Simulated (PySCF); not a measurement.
Compound: C4H8F (doublet state).
Structure used (GFN2-xTB), in Å, numbered top down from 1:
```xyz
13
C4H8F angstrom
C     -1.683   -0.183    0.628
C     -0.191   -0.460    0.509
C      0.501    0.582   -0.406
C      1.938    0.321   -0.576
F      2.292   -0.655   -1.438
H     -2.151   -0.919    1.277
H     -1.856    0.806    1.047
H     -2.162   -0.232   -0.347
H     -0.030   -1.455    0.091
H      0.272   -0.428    1.496
H      0.369    1.574    0.028
H      0.013    0.553   -1.383
H      2.686    0.497    0.178
```

The hyperfine couplings belong to this conformer and change with its torsions.

The species is `CCC[CH]F` [radical].

The calculation used UKS B3LYP, pcH-1 on C F H, non-relativistic, mean-field spin-orbit, GIAO in PySCF 2.14.0. The structure is a single GFN2-xTB conformer in the gas phase; no vibrational or solvent corrections. The geometry wasn't refined by DFT: couplings that depend on bond lengths, twists or pyramidal angles can differ widely from those at the functional's own minimum. The SCF solution wasn't tested for stability.

Question: Match the computed a_iso(13C) values +164.9, +76.5, -23.8, +4.1 MHz with the sites C1; C2; C3; C4.

Answer: 
| site | a_iso (MHz) | ρ(0) (bohr⁻³) | position | distance from C4 (Å) | spin population | largest \|T\| (MHz) |
| --- | --- | --- | --- | --- | --- | --- |
| C1 | +4.1 | +0.0037 | 3 bonds from C4 | 3.85 | +0.01 | 2.8 |
| C2 | +76.5 | +0.0680 | 2 bonds from C4 | 2.51 | +0.06 | 13.1 |
| C3 | -23.8 | -0.0212 | 1 bond from C4 | 1.47 | -0.07 | 3.8 |
| C4 | +164.9 | +0.1466 | largest spin population | 0.00 | +0.95 | 167.3 |

Question: The isotropic 1H couplings, averaged over equivalent nuclei, are -48.8, +28.5, -4.4, +1.3 MHz. Assign them to H6/H7/H8; H9/H10; H11/H12; H13.

Answer: 
| site | a_iso (MHz) | ρ(0) (bohr⁻³) | position | distance from C4 (Å) | bound to | spin population there | largest \|T\| (MHz) |
| --- | --- | --- | --- | --- | --- | --- | --- |
| H6/H7/H8 | +1.3 | +0.0003 | 4 bonds from C4 | 4.32 | C1 | +0.01 | 2.3 |
| H9/H10 | -4.4 | -0.0010 | γ, 3 bonds from C4 | 2.75 | C2 | +0.06 | 7.2 |
| H11/H12 | +28.5 | +0.0064 | β, 2 bonds from C4 | 2.10 | C3 | -0.07 | 10.5 |
| H13 | -48.8 | -0.0109 | α, 1 bond from C4 | 1.08 | C4 | +0.95 | 40.1 |

ρ(0) is the spin density at the nucleus and T the dipolar tensor; entries for several nuclei are means. Largest spin populations (Mulliken): C4 (+0.95), F5 (+0.07) and C3 (-0.07). C4 is the only atom above +0.15. The positive populations add up to 1.11 and the negative ones to -0.11, together 2S = 1. The angles at C4 add up to 354.5°, so it is nearly planar; its axial dipolar tensor and the negative coupling of its proton fit spin in a p orbital normal to that plane.

The spin density at the nucleus, in bohr⁻³, is negative for C3 (-0.0212) and H13 (-0.0109), for instance. A restricted open-shell determinant has no negative spin density anywhere; here it arises because α and β orbitals differ (spin polarisation).

Class means assume fast exchange of nuclei equivalent by connectivity; if that motion is slow, each nucleus keeps its own coupling. The three 1H nuclei of mean +1.3 MHz run from -0.6 to 4.9 MHz in the frozen geometry. The 1H value of +28.5 MHz is a mean of couplings from 23.6 to 33.4 MHz in this one geometry, not an average over conformers.

Time and hardware: the PySCF run behind this (13 atoms in its input) needed 65 s of wall time on one thread of Intel Xeon at 2.5 GHz, with a peak memory of 0.73 GiB. The host was shared with other jobs, which can slow a run.
